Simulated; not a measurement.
Lattice constant a (Å) of 24 elemental metals, computed with HSE06 (plane waves, PAW) and with PBE0 (PAW). The set holds measured phases with no doubt noted on the run or the magnetic state but for the caveats below. 19 more of the class have both values but aren't in it, for one of these reasons: built or high-temperature cells, doubts on the run or the magnetic state, unlike cells, values of zero, layered or molecular crystals, cells that aren't cubic. Solids without a value at one level (not run, failed, or a magnetic order lost), or held back for tests, aren't counted.

All rows, in order of the shift (worked out from unrounded values):

```csv
solid,HSE06,PBE0,shift (%)
fcc Ca,5.591,5.581,-0.18
fcc Al,4.019,4.013,-0.15
fcc Ag,4.140,4.137,-0.07
fcc Cu,3.633,3.631,-0.06
bcc Fe,2.912,2.910,-0.06
bcc V,2.962,2.962,-0.02
fcc Ni,3.511,3.511,+0.02
fcc Pt,3.926,3.927,+0.02
bcc Na,4.225,4.226,+0.02
fcc Sr,6.119,6.120,+0.02
fcc Ir,3.825,3.826,+0.02
fcc Pb,4.998,4.999,+0.03
bcc Li,3.463,3.464,+0.04
bcc Mo,3.136,3.138,+0.05
fcc Rh,3.779,3.781,+0.05
bcc W,3.163,3.165,+0.05
fcc Pd,3.909,3.911,+0.05
fcc Au,4.126,4.129,+0.06
bcc K,5.331,5.336,+0.10
bcc Rb,5.728,5.734,+0.11
bcc Ta,3.306,3.310,+0.13
bcc Nb,3.296,3.301,+0.14
bcc Ba,5.123,5.137,+0.27
bcc Cs,6.247,6.270,+0.38
```

The shift from HSE06 to PBE0 has a median of +0.03 %, and eight in ten lie between -0.07 % and +0.14 %; PBE0 is the larger in 18 of 24.

The program's runs of these crystals have no spin polarisation, but for bcc Fe, fcc Ni. A magnetic state wasn't tried for fcc Pd, bcc V, fcc Pt, fcc Rh with meta-GGA or hybrid levels, which favour moments.

Density-functional runs with spin start from parallel moments for bcc Fe, parallel moments for fcc Ni.

Spin–orbit coupling is left out, also for the solids with elements from indium on (bcc Ta, fcc Pt, bcc Ba, bcc W, fcc Ir, bcc Cs, fcc Pb, fcc Au); its size isn't shown.

The program's density-functional and Hartree–Fock values are scalar-relativistic unless marked +SOC, with PAW data made under PBE.
